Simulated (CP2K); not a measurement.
# GFN1-xTB run of CHClF2 (difluorochloromethane)

What is the vertical singlet–triplet gap of CHClF2 (difluorochloromethane) at GFN1-xTB? 

The results are computed with CP2K 2026.2.

8 further runs of the same task are left out: 6 that didn't finish, 2 set aside as unsound or not needed.

## (1) The structure to begin with

CHClF2 has 5 atoms, charge 0, and is taken as a singlet. SMILES: `FC(F)Cl`. The coordinates come from a PBE0-D4/def2-TZVP relaxation.

Bond lengths: F1–C2 1.334 Å, C2–F3 1.334 Å, C2–Cl4 1.763 Å, C2–H5 1.090 Å. Angles: F1–C2–F3 108.3°, F1–C2–Cl4 109.7°, F3–C2–Cl4 109.7°, F1–C2–H5 110.0°, F3–C2–H5 110.0°, Cl4–C2–H5 109.0°.

## (2) The energy at GFN1-xTB

gas.inp reads:

```
&GLOBAL
    PROJECT_NAME gas
    RUN_TYPE ENERGY
    PRINT_LEVEL MEDIUM
&END GLOBAL
&FORCE_EVAL
    METHOD QS
    &DFT
        ! Quickstep
        &QS
            METHOD XTB
            EPS_DEFAULT 1.0E-10
            &XTB
                GFN_TYPE 1
                CHECK_ATOMIC_CHARGES F
            &END XTB
        &END QS
        &POISSON
            PERIODIC NONE
            POISSON_SOLVER ANALYTIC
        &END POISSON
        &SCF
            SCF_GUESS ATOMIC
            EPS_SCF 1.0E-07
            MAX_SCF 80
            ADDED_MOS 8
            &DIAGONALIZATION
                ALGORITHM STANDARD
            &END DIAGONALIZATION
            &MIXING
                METHOD BROYDEN_MIXING
                ALPHA 0.2
                NBUFFER 8
            &END MIXING
        &END SCF
        &PRINT
            &MOMENTS
                PERIODIC F
                REFERENCE COM
                MAX_MOMENT 1
            &END MOMENTS
            &MO ON
                ENERGIES T
                OCCUPATION_NUMBERS T
                NDIGITS 6
                &EACH
                    QS_SCF 0
                &END EACH
                ADD_LAST NUMERIC
            &END MO
            &HIRSHFELD OFF
            &END HIRSHFELD
        &END PRINT
    &END DFT
    ! atoms, cell and kinds
    &SUBSYS
        &CELL
            ABC 18.4 17.8 18
            PERIODIC NONE
        &END CELL
        &COORD
            SCALED T
            F    0.52023370   0.46072753   0.55553333
            C    0.52406522   0.49396910   0.48920000
            F    0.56400000   0.45073876   0.44446667
            Cl   0.43600000   0.50437921   0.45202778
            H    0.54902174   0.54926124   0.49461667
        &END COORD
    &END SUBSYS
&END FORCE_EVAL
```

The run is started by

```console
OMP_NUM_THREADS=1 cp2k.psmp -i gas.inp > gas.out 2>&1
```

What it wrote:

```text
CP2K| version string:                                       CP2K version 2026.2
[...]
 GLOBAL| Method name                                                        CP2K
[...]
 GLOBAL| Run type                                                         ENERGY
[...]
                             - Atoms:                                          5
[...]
                             - Spherical basis functions:                     23
[...]
 Number of electrons:                                                         26
[...]
     1 NoMix/Diag. 0.20E+00    0.0     1.00562705       -17.0015146848 -1.70E+01
[...]
    21 Broy./Diag. 0.20E+00    0.0     0.00000003       -17.1875666967  3.42E-09
  *** SCF run converged in    21 steps ***
[...]
 TB_DIPOLE| Moment [Debye]          0.03947142       1.76505700      -0.14161066
 TB_DIPOLE| Derivative [a.u.]       0.00000000       0.00000000       0.00000000
[...]
 ENERGY| Total FORCE_EVAL ( QS ) energy [hartree]            -17.187566696659982
[...]
```

It took 0.36 s on 1 thread of Arm Neoverse V1, shared host.

## (3) The triplet

job.inp reads:

```
&GLOBAL
  PROJECT_NAME job
  RUN_TYPE ENERGY
  PRINT_LEVEL MEDIUM
&END GLOBAL
&FORCE_EVAL
  METHOD QS
  &DFT
    MULTIPLICITY 3
    SPIN_POLARIZED T
    &QS
      METHOD XTB
      EPS_DEFAULT 1.0E-10
      &XTB
        GFN_TYPE 1
        CHECK_ATOMIC_CHARGES F
      &END XTB
    &END QS
    &POISSON
      PERIODIC NONE
      POISSON_SOLVER ANALYTIC
    &END POISSON
    &SCF
      SCF_GUESS ATOMIC
      EPS_SCF 1.0E-07
      MAX_SCF 80
      ADDED_MOS 8
      &DIAGONALIZATION
        ALGORITHM STANDARD
      &END DIAGONALIZATION
      &MIXING
        METHOD BROYDEN_MIXING
        ALPHA 0.2
        NBUFFER 8
      &END MIXING
    &END SCF
    &PRINT
      &MOMENTS
        PERIODIC F
        REFERENCE COM
        MAX_MOMENT 1
      &END MOMENTS
      &MO ON
        ENERGIES T
        OCCUPATION_NUMBERS T
        NDIGITS 6
        &EACH
          QS_SCF 0
        &END EACH
        ADD_LAST NUMERIC
      &END MO
      &HIRSHFELD OFF
      &END HIRSHFELD
    &END PRINT
  &END DFT
  &SUBSYS
    &CELL
      ABC 18.4 17.8 18
      PERIODIC NONE
    &END CELL
    &COORD
      SCALED T
      F    0.52023370   0.46072753   0.55553333
      C    0.52406522   0.49396910   0.48920000
      F    0.56400000   0.45073876   0.44446667
      Cl   0.43600000   0.50437921   0.45202778
      H    0.54902174   0.54926124   0.49461667
    &END COORD
  &END SUBSYS
&END FORCE_EVAL
```

The run is started by

```console
OMP_NUM_THREADS=1 cp2k.psmp -i job.inp -o job.out
```

What it wrote:

```text
CP2K| version string:                                       CP2K version 2026.2
[...]
 GLOBAL| Method name                                                        CP2K
[...]
 GLOBAL| Run type                                                         ENERGY
[...]
                             - Atoms:                                          5
[...]
                             - Spherical basis functions:                     23
[...]
 Number of electrons:                                                         14
[...]
     1 NoMix/Diag. 0.20E+00    0.0     0.37780369       -16.7963401209 -1.68E+01
[...]
    32 Broy./Diag. 0.20E+00    0.0     0.00000002       -16.9239613958  1.66E-09
  *** SCF run converged in    32 steps ***
[...]
 TB_DIPOLE| Moment [Debye]         -1.44309914       1.99156056      -0.75887928
 TB_DIPOLE| Derivative [a.u.]       0.00000000       0.00000000       0.00000000
[...]
 ENERGY| Total FORCE_EVAL ( QS ) energy [hartree]            -16.923961395769997
[...]
```

It took 0.4 s on 1 thread of Arm Neoverse V1, shared host.

## (4) Results

At GFN1-xTB:

| quantity | value |
| --- | --- |
| singlet: total energy | -17.18757 Eh |
| singlet: dipole moment (from atomic charges alone) | 1.77 D |
| singlet: HOMO energy | -13.22 eV |
| singlet: LUMO energy | -6.26 eV |
| singlet: HOMO–LUMO gap | 6.96 eV |
| singlet: dispersion energy | -2.52 kJ/mol |
| triplet: total energy | -16.92396 Eh |
| triplet: dipole moment (from atomic charges alone) | 2.57 D |
| triplet: HOMO energy (highest over α and β) | -5.31 eV |
| triplet: dispersion energy | -2.52 kJ/mol |
| vertical energy of the triplet above the singlet | 7.173 eV |

The method runs without spin polarisation, so open shells lack the exchange term that lowers high spin: such gaps come out too high and can have the wrong sign. At this shape the triplet lies 7.17 eV (692 kJ/mol) above the singlet. The dipole (singlet) comes from point charges on the atoms alone, without atomic dipoles, so it is partial. The dipole (triplet) comes from point charges on the atoms alone, without atomic dipoles, so it is partial.
